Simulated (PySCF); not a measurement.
# C4H2N (3-cyano propargyl radical) at UCCSD(T)/cc-pVDZ

What is the energy change on altering one bond length of C4H2N (3-cyano propargyl radical) at UCCSD(T)/cc-pVDZ? The job is set up through a Python script.

The results are computed with PySCF 2.14.0.

3 further runs of the same task are left out: 3 set aside as unsound or not needed.

### 1 The structure to begin with

The species is C4H2N (7 atoms), meant as a doublet with charge 0. SMILES: `[CH2]C#CC#N`. The coordinates come from a GFN2-xTB relaxation.

Bond lengths: C1–C2 1.332 Å, C2–C3 1.239 Å, C3–C4 1.341 Å, C4–N5 1.158 Å, C1–H6 1.076 Å, C1–H7 1.076 Å. Angles: C1–C2–C3 178.7°, C2–C3–C4 171.5°, C3–C4–N5 177.8°, C2–C1–H6 121.0°, C2–C1–H7 120.6°, H6–C1–H7 118.4°.

### 2 A single-point energy at UCCSD(T)/cc-pVDZ

run.py reads:

```python
from pyscf import gto, cc

mol = gto.M(
    atom='''
C     -1.309807     1.885550     2.186961
C     -0.379948     0.446826     0.343703
C      0.535681    -0.881160    -1.353327
C      1.719216    -2.489166    -2.914014
N      2.788650    -3.903588    -4.195305
H     -2.992381     1.344824     3.190840
H     -0.361429     3.596716     2.741161
''',
    max_memory=1860,
    basis='cc-pvdz',
    spin=1,
    verbose=3,
    unit='bohr',
)

hf = mol.UHF()
hf.conv_tol = 1e-10
hf.kernel()
if not hf.converged:
    hf = hf.newton().run(hf.mo_coeff, hf.mo_occ)

mycc = cc.CCSD(hf, frozen=5)
mycc.kernel()
e_t = mycc.ccsd_t()
e_final = mycc.e_tot + e_t
print(f'total energy: {e_final:.8f} hartree')
```

Run with:

```console
$ OMP_NUM_THREADS=1 python run.py
```

Output:

```text
converged SCF energy = -207.006754666531  <S^2> = 1.3893572  2S+1 = 2.5607477
E(UCCSD) = -207.6469804249436  E_corr = -0.6402257584126325
UCCSD(T) correction = -0.0292165174954294
total energy: -207.67619694 hartree
```

Run time: 62 s. Hardware: 1 thread of Intel Xeon 6975P-C (Granite Rapids), shared host; peak memory 1.4 GiB.

### 3 The distorted shape, same level

run.py reads:

```python
from pyscf import gto, scf, cc

molecule = gto.Mole()
molecule.atom = '''
C     -0.805106     2.047745     1.885839
C      0.124752     0.609021     0.042581
C      1.040381    -0.718965    -1.654450
C      2.223917    -2.326971    -3.215137
N      3.293350    -3.741393    -4.496428
H     -2.992381     1.344824     3.190840
H      0.143271     3.758911     2.440039
'''
molecule.spin = 1
molecule.unit = 'bohr'
molecule.charge = 0
molecule.basis = 'cc-pvdz'
molecule.verbose = 3
molecule.max_memory = 1860
molecule.build()

mf = scf.UHF(molecule)
mf.conv_tol = 1e-10
mf.kernel()
if not mf.converged:
    mf = mf.newton().run(mf.mo_coeff, mf.mo_occ)

mycc = cc.CCSD(mf, frozen=5)
mycc.kernel()
e_t = mycc.ccsd_t()
etot = mycc.e_tot + e_t
print('Final energy', etot)
```

Run with:

```console
$ OMP_NUM_THREADS=1 python run.py
```

Output:

```text
converged SCF energy = -206.966521695724  <S^2> = 1.4506825  2S+1 = 2.6082043
E(UCCSD) = -207.6117424870991  E_corr = -0.6452207913755529
UCCSD(T) correction = -0.0301165752114435
Final energy -207.64185906231052
```

Wall time 58 s (1 thread of Intel Xeon 6975P-C (Granite Rapids), shared host); peak memory 1.4 GiB.

### 4 Summary of results

At UCCSD(T)/cc-pVDZ, 5 core orbitals frozen:

| quantity | value |
| --- | --- |
| first shape: total energy | -207.67620 Eh |
| first shape: dipole moment (Hartree–Fock density) | 4.28 D |
| first shape: HOMO energy (Hartree–Fock orbitals) (highest over α and β) | -10.65 eV |
| first shape: LUMO energy (Hartree–Fock orbitals) (lowest over α and β) | 1.36 eV |
| first shape: correlation energy (5 core orbitals frozen) | -669.4 mEh |
| first shape: (T) correction | -29.22 mEh |
| first shape: ⟨S²⟩ of the reference determinant | 1.389 |
| first shape: T1 diagnostic | 0.053 |
| distorted shape: total energy | -207.64186 Eh |
| distorted shape: dipole moment (Hartree–Fock density) | 4.12 D |
| distorted shape: HOMO energy (Hartree–Fock orbitals) (highest over α and β) | -10.76 eV |
| distorted shape: LUMO energy (Hartree–Fock orbitals) (lowest over α and β) | 1.39 eV |
| distorted shape: correlation energy (5 core orbitals frozen) | -675.3 mEh |
| distorted shape: (T) correction | -30.12 mEh |
| distorted shape: ⟨S²⟩ of the reference determinant | 1.451 |
| distorted shape: T1 diagnostic | 0.055 |
| energy change with the C1–H6 bond stretched from 1.076 to 1.398 Å | 0.934 eV |

**Reading.** With the C1–H6 bond stretched from 1.076 to 1.398 Å the energy rises by 0.93 eV (21.5 kcal/mol). The first shape isn't relaxed at this level, so the change isn't measured from a minimum. ⟨S²⟩ (first shape) is 1.39 where a pure doublet has 0.75: the reference is spin-contaminated. The T1 diagnostic (first shape) of 0.053 is above the customary mark for such species, so a single reference may not serve. The triples (first shape) make up 4.4 % of the correlation energy. ⟨S²⟩ (distorted shape) is 1.45 where a pure doublet has 0.75: the reference is spin-contaminated. The T1 diagnostic (distorted shape) of 0.055 is above the customary mark for such species, so a single reference may not serve.
